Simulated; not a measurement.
Molecular dynamics of CH4NSi, charge +1

Input:

```yaml
crystal:
  periodic: [false, false, false]
  atoms:
    - { symbol: C, position_ang: [-0.957818, 0.616841, -0.401773] }
    - { symbol: Si, position_ang: [0.490163, -0.318115, 0.200813] }
    - { symbol: "N", position_ang: [1.684717, -1.085474, 0.707265] }
    - { symbol: H, position_ang: [-1.742134, -0.100529, -0.691157] }
    - { symbol: H, position_ang: [-0.648357, 1.220211, -1.269991] }
    - { symbol: H, position_ang: [-1.313785, 1.268383, 0.412069] }
    - { symbol: H, position_ang: [2.487214, -1.601326, 1.042784] }
total_charge: 1
basis:
  gaussian: { orbitals: def2-SVP }
hamiltonian:
  xc: cam_b3lyp
md:
  timestep: 0.5
  n_steps: 300
  ensemble: nvt_nose_hoover
  temperature: 300.0
  initial_velocities: maxwell_boltzmann
  seed: 736325
  nose_hoover: { tau: 300.0, chain_length: 5 }
scf:
  lower_state_search: "off"
```

Command:

```bash
$ dft run input.yaml --threads 1 --pin off --max-ram 2048MiB --backend cpu --events-out ev --progress --plain --runs-dir out
```

It starts from a relaxed structure.

Output, in part (step lines, the closing report, with atoms numbered from 0):

```
md step     0: t =     0.00 fs  T =   300.0 K  F+E_penalty+E_count = -10454.86111998 eV  E_kin = 0.193890 eV  conserved = -10454.66722998 eV  (14 SCF iters)
md step     1: t =     0.50 fs  T =   294.3 K  F+E_penalty+E_count = -10454.85734256 eV  E_kin = 0.190182 eV  conserved = -10454.66716062 eV  (17 SCF iters)
md step     2: t =     1.00 fs  T =   278.8 K  F+E_penalty+E_count = -10454.84714171 eV  E_kin = 0.180180 eV  conserved = -10454.66696154 eV  (17 SCF iters)
md step     3: t =     1.50 fs  T =   258.2 K  F+E_penalty+E_count = -10454.83362072 eV  E_kin = 0.166899 eV  conserved = -10454.66672148 eV  (17 SCF iters)
md step     4: t =     2.00 fs  T =   238.2 K  F+E_penalty+E_count = -10454.82048727 eV  E_kin = 0.153926 eV  conserved = -10454.66656151 eV  (17 SCF iters)
md step     5: t =     2.50 fs  T =   222.3 K  F+E_penalty+E_count = -10454.81021509 eV  E_kin = 0.143656 eV  conserved = -10454.66655957 eV  (17 SCF iters)
md step     6: t =     3.00 fs  T =   210.7 K  F+E_penalty+E_count = -10454.80287007 eV  E_kin = 0.136174 eV  conserved = -10454.66669694 eV  (16 SCF iters)
md step     7: t =     3.50 fs  T =   200.4 K  F+E_penalty+E_count = -10454.79637995 eV  E_kin = 0.129506 eV  conserved = -10454.66687565 eV  (16 SCF iters)
[... lines left out ...]
md step   297: t =   148.50 fs  T =   114.6 K  F+E_penalty+E_count = -10454.72809934 eV  E_kin = 0.074088 eV  conserved = -10454.66654756 eV  (17 SCF iters)
md step   298: t =   149.00 fs  T =   103.7 K  F+E_penalty+E_count = -10454.72077921 eV  E_kin = 0.066991 eV  conserved = -10454.66638519 eV  (17 SCF iters)
md step   299: t =   149.50 fs  T =   100.6 K  F+E_penalty+E_count = -10454.71870024 eV  E_kin = 0.065032 eV  conserved = -10454.66632334 eV  (17 SCF iters)
md step   300: t =   150.00 fs  T =   107.0 K  F+E_penalty+E_count = -10454.72283995 eV  E_kin = 0.069173 eV  conserved = -10454.66638130 eV  (17 SCF iters)
Total energy: -10454.72293867 eV, -384.2039815304 hartree
Atom 0 at    -0.936577     0.616362    -0.398753 Å, force    -0.921395     0.248197    -0.530117 eV/Å
Atom 1 at     0.491226    -0.310481     0.207554 Å, force    -0.058814     0.764131    -0.016355 eV/Å
Atom 2 at     1.669796    -1.099325     0.695806 Å, force     1.478283    -0.681530     0.572039 eV/Å
Atom 3 at    -1.628918    -0.218294    -0.633219 Å, force    -0.155218     0.334613    -0.236167 eV/Å
Atom 4 at    -0.756685     1.252127    -1.302709 Å, force     0.277941    -0.655735     0.313678 eV/Å
Atom 5 at    -1.447286     1.284070     0.324400 Å, force     0.417166    -0.355017     0.289378 eV/Å
Atom 6 at     2.540454    -1.545673     1.040668 Å, force    -1.037962     0.345342    -0.392455 eV/Å
Dipole moment:    -0.318795     0.224589    -0.133898 e Å
```

The steps, from the saved trajectory:

```csv
time (fs),T (K),potential energy less start (eV),conserved less start (meV/atom)
0.0,300,0.000,0.00
5.0,145,0.101,0.05
10.0,87,0.138,0.06
15.0,130,0.111,0.08
20.0,154,0.095,0.11
25.0,190,0.072,0.08
30.0,100,0.131,0.09
35.0,178,0.080,0.05
40.0,181,0.078,0.04
45.0,122,0.117,0.05
50.0,102,0.130,0.08
55.0,180,0.080,0.08
60.0,196,0.070,0.09
65.0,128,0.114,0.10
70.0,90,0.139,0.08
75.0,152,0.099,0.05
80.0,250,0.036,0.02
85.0,127,0.116,0.04
90.0,110,0.128,0.05
95.0,173,0.088,0.09
100.0,194,0.075,0.10
105.0,153,0.102,0.10
110.0,48,0.170,0.11
115.0,153,0.103,0.06
120.0,261,0.033,0.01
125.0,161,0.099,0.04
130.0,152,0.105,0.04
135.0,141,0.113,0.07
140.0,154,0.106,0.10
145.0,154,0.107,0.11
150.0,107,0.138,0.12
```

All steps were run. The conserved energy stayed within 0.13 meV per atom of its start (net change 0.12 meV per atom), so the integration is sound. The mean temperature of the second half is 48 % below the set value. A run of 0.15 ps of so small a system gives no equilibrium averages. Limits of this set-up: the dipole of an ion depends on the origin.

The same pairs are bonded in the first frame and the last. Pairs count as bonded within 1.25 times the sum of covalent radii (0.12 Å more for H–H).

Last frame:

```xyz
7
Properties=species:S:1:pos:R:3
C -0.937 0.616 -0.399
Si 0.491 -0.310 0.208
N 1.670 -1.099 0.696
H -1.629 -0.218 -0.633
H -0.757 1.252 -1.303
H -1.447 1.284 0.324
H 2.541 -1.546 1.041
```

Time of the run: 6.2 min on 1 CPU thread of a shared host.
